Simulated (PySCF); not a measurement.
C$_{3}$H$_{9}$N, charge -1, doublet, at the geometry of the source list (a state made from the parent by changing its charge; the spin is typed, not shown lowest) (in this run its highest filled SCF level lies above zero, so its values depend strongly on the basis, on diffuse functions most of all); PBE0/6-31G, IEF-PCM(water) in PySCF.

This input is right and runs as meant.

PySCF was given this input:
```python
from pyscf import gto, scf, dft, solvent

mol = gto.Mole()
mol.atom = '''
    C    -0.35560000    1.30110000    0.28580000
    N    -0.13830000   -0.12010000    0.43680000
    C     1.26410000   -0.45470000    0.31910000
    C    -0.94200000   -0.87640000   -0.49940000
    H    -0.06920000    1.67410000   -0.71200000
    H     0.22820000    1.83590000    1.03440000
    H    -1.41010000    1.52120000    0.44790000
    H     1.68130000   -0.20620000   -0.67080000
    H     1.39270000   -1.52280000    0.49050000
    H     1.82580000    0.08880000    1.07780000
    H    -0.68580000   -0.66290000   -1.55040000
    H    -0.79780000   -1.94030000   -0.31680000
    H    -1.99310000   -0.63780000   -0.34290000
'''
mol.basis = '6-31g'
mol.charge = -1
mol.spin = 1
mol.verbose = 4
mol.build()

mf = dft.UKS(mol)
mf.xc = 'pbe0'
mf = mf.PCM()
mf.with_solvent.method = 'IEF-PCM'
mf.with_solvent.eps = 78.3553
mf.kernel()
```

It converges to -174.13301 Eh.

Edit:
```diff
 mf.xc = 'pbe0'
-mf = mf.PCM()
-mf.with_solvent.method = 'IEF-PCM'
-mf.with_solvent.eps = 78.3553
+mf.PCM()
 mf.kernel()
```

Task: Predict the outcome of the edited job.

Result: mf.PCM() returns a new object, which wasn't kept. The run ends without an error, but with the wrong result: -174.04335 Eh against -174.13301 Eh for the correct input (56.27 kcal/mol).

Edit:
```diff
 mf.with_solvent.method = 'IEF-PCM'
-mf.with_solvent.eps = 78.3553
+mf.with_solvent.eps = 1.78
 mf.kernel()
```

Task: Predict the outcome of the edited job.

Result: The optical dielectric constant of water was typed for the static one. The run ends without an error, but with the wrong result: -174.08191 Eh against -174.13301 Eh for the correct input (32.06 kcal/mol).

Edit:
```diff
 mf.with_solvent.method = 'IEF-PCM'
-mf.with_solvent.eps = 78.3553
+mf.with_solvent.eps = 'water'
 mf.kernel()
```

Task: What does the program do after this edit?

Result: Eps was given the solvent's name. The program stops before any SCF cycle: `TypeError: unsupported operand type(s) for -: 'str' and 'float'`.
